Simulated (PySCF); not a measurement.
Start geometry of `CCCCS` (1-butanethiol) from GFN2-xTB (Å):
```
atom  x, y, z in Å
C1    -2.0718    0.5779    0.4490
C2    -0.9233   -0.0343   -0.3437
C3     0.3709   -0.0506    0.4682
C4     1.5187   -0.6474   -0.3288
S5     3.0756   -0.6982    0.6267
H6    -2.2578    0.0052    1.3548
H7    -2.9825    0.5876   -0.1450
H8    -1.8363    1.6013    0.7335
H9    -0.7668    0.5398   -1.2604
H10   -1.1819   -1.0555   -0.6328
H11    0.6248    0.9714    0.7631
H12    0.2258   -0.6337    1.3804
H13    1.7074   -0.0862   -1.2447
H14    1.3178   -1.6869   -0.5873
H15    3.1751    0.6179    0.8026
```

What comes out of this run: PySCF, PBE0-D3(BJ)/def2-TZVP geometry optimisation, gas phase?

```
atom  x, y, z in Å
C1    -1.9498    0.7265    0.8819
C2    -1.0552   -0.0551   -0.0645
C3     0.4164    0.0371    0.3097
C4     1.3058   -0.7523   -0.6305
S5     3.0633   -0.7341   -0.1933
H6    -1.8605    0.3527    1.9054
H7    -3.0001    0.6550    0.5915
H8    -1.6790    1.7858    0.8940
H9    -1.1931    0.3105   -1.0885
H10   -1.3596   -1.1079   -0.0746
H11    0.7292    1.0877    0.3066
H12    0.5670   -0.3222    1.3328
H13    1.1890   -0.4122   -1.6620
H14    1.0350   -1.8117   -0.6142
H15    3.2536    0.5850   -0.3564
```

The energy falls by 0.46 kcal/mol over 8 energy and gradient evaluations, the largest force component goes from 0.0107 to 1.1e-04 Eh/bohr, and the atoms move by 0.033 Å rms after alignment. The bond that changes most is C4–S5 (sp3 carbon bound to sulfur to thiol sulfur), which shortens by 0.016 Å. Bonds longer at the end by more than 0.005 Å: 3 of 14; shorter: 3. Among the angles that change most is C3–C4–S5, from 112.3° to 114.5°. Rotational constants go from 15950, 1335, 1279 to 16412, 1323, 1270 MHz. The orientation of the end geometry is arbitrary; only internal coordinates are fixed.

The run used 221 basis functions and 55 SCF cycles in all.

Stationary, but not proved a minimum. One conformer, not necessarily the lowest.

The PBE0-D3(BJ)/def2-TZVP geometry optimisation behind this (15 atoms in its input) needed 2 min of wall time on one thread of Arm Neoverse V1, with a peak memory of 1 GiB. The host was shared, so the time is rough.
